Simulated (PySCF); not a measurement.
Molecule: SMILES Cn1cccc1, C₅H₇N.

Numbering as in the mapped SMILES `[CH3:1][n:2]1[cH:3][cH:4][cH:5][cH:6]1`. Hydrogens are named by the atom that carries them.

Geometry PBE0-D3(BJ)/def2-SVP throughout; GIAO in PySCF 2.14, gas phase, one conformer, non-relativistic; equivalent atoms averaged; basis pcSseg-1.

Task: How do the shifts δ (against TMS, NH3 at the same level) depend on the functional? (ppm; last column core-seconds on 1 thread of an Arm Neoverse V1, shared host)

Result: 
```tsv
functional	kind	C3/C6	C4/C5	C1	N2	H(C3)/H(C6)	H(C4)/H(C5)	H(C1)	core-s
HF	Hartree–Fock	129.3	114.9	33.6	161.1	6.77	6.33	3.43	4.5
LDA	LDA	126.4	117.8	36.3	189.1	6.37	6.22	3.57	14
PBE	GGA	120.9	112.4	36.6	179.0	6.33	6.14	3.53	16
BLYP	GGA	121.6	113.1	37.0	182.3	6.27	6.06	3.53	16
BP86	GGA	121.2	112.6	37.0	177.5	6.34	6.14	3.54	16
OPBE	GGA	115.5	107.4	36.0	167.2	6.39	6.21	3.50	16
```

Task: Which nucleus moves most, in ppm?

Result: N2 (pyrrole-type ring nitrogen): from 161.1 ppm with HF to 189.1 ppm with LDA. The smallest spread is 0.14 ppm, at H(C1). Proton shifts span only some 12 ppm, so a few tenths of a ppm matter as much there as several ppm in carbon.
